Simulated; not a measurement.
**Four-centre ligand exchange**

Start structure (BSiNH8, singlet), relaxed at PBE0-D4/def2-TZVP:

```json
{"atom": "B1", "x (Å)": "-0.5351", "y (Å)": "-0.5100", "z (Å)": "-0.3384"}
{"atom": "Si2", "x (Å)": "1.3034", "y (Å)": "-0.6698", "z (Å)": "0.4797"}
{"atom": "H3", "x (Å)": "-1.3624", "y (Å)": "-1.1337", "z (Å)": "0.2882"}
{"atom": "H4", "x (Å)": "-0.5306", "y (Å)": "-0.8066", "z (Å)": "-1.5125"}
{"atom": "H5", "x (Å)": "-0.3826", "y (Å)": "1.6518", "z (Å)": "-0.7920"}
{"atom": "N6", "x (Å)": "-1.0187", "y (Å)": "1.0478", "z (Å)": "-0.2794"}
{"atom": "H7", "x (Å)": "2.3403", "y (Å)": "0.1767", "z (Å)": "-0.2035"}
{"atom": "H8", "x (Å)": "1.3654", "y (Å)": "-0.2278", "z (Å)": "1.9145"}
{"atom": "H9", "x (Å)": "1.8254", "y (Å)": "-2.0668", "z (Å)": "0.4529"}
{"atom": "H10", "x (Å)": "-1.9432", "y (Å)": "1.1528", "z (Å)": "-0.6875"}
{"atom": "H11", "x (Å)": "-1.0618", "y (Å)": "1.3856", "z (Å)": "0.6779"}
```

The step: BSiH₅ ([BH2][SiH3]) + NH₃ → BNH₄ ([BH2][NH2]) + SiH₄; bonds formed: Si2–H5; dative contacts that become bonds: B1–N6; bonds broken: B1–Si2, H5–N6. Basis: def2-TZVPP and def2-QZVPP; cores frozen in the correlated methods. Extrapolation: Hartree–Fock as exp(−7.88 √X), correlation as X^−2.97. Energies below are by CCSD(T) at an estimated basis limit (MP2 extrapolated from triple and quadruple zeta, plus CCSD(T) − MP2 in triple zeta).

Question: What are the electronic barrier and the energy of the step, from the start structure to the end structure? (An estimate is asked for; the value comes from the calculation.)

Answer: The calculation gives: Barrier 176.2 kJ/mol; step energy -28.0 kJ/mol (downhill); reverse barrier, their difference, 204.1 kJ/mol. Barrier and step energy count from the start structure, the reverse barrier from the end structure.

The saddle point: One imaginary mode of 1417i cm⁻¹.
```json
{"pair": "B1–N6", "start (Å)": "1.63", "saddle (Å)": "1.57", "end (Å)": "1.38"}
{"pair": "Si2–H5", "start (Å)": "3.14", "saddle (Å)": "1.85", "end (Å)": "1.48"}
{"pair": "B1–Si2", "start (Å)": "2.02", "saddle (Å)": "2.20", "end (Å)": "3.85"}
{"pair": "H5–N6", "start (Å)": "1.02", "saddle (Å)": "1.36", "end (Å)": "3.49"}
```

Zero-point energy (harmonic, PBE0-D4): ZPE is 226.9 kJ/mol at the start and 208.2 kJ/mol at the saddle, so the barrier goes from 176.2 to 157.5 kJ/mol.

First-order rate constant out of the start structure at 498 K by transition-state theory, with harmonic vibrational free energies alone and no tunnelling: ΔA‡ = 158.9 kJ/mol, so k = (kB T/h) exp(−ΔA‡/kB T) ≈ 10^-4 s⁻¹ (an order of magnitude at best: rotation, the number of equivalent paths and anharmonicity are left out).

The T1 diagnostic stays at or below 0.013. The end structure is not quite a true minimum (one mode of 50i cm⁻¹).

Labels in which every atom is bracketed show which atoms are joined, not bond orders.

For scale, one of the runs: CCSD(T)/def2-TZVPP, 216 basis functions, launched by `dft run in.yaml --threads 2 --pin off --events-out ev --progress --plain --max-ram 4352MiB`. Time: 77 s of wall clock on 2 CPU threads of an Intel Xeon Platinum 8259CL; the host was shared. Peak host memory: 3.1 GiB.
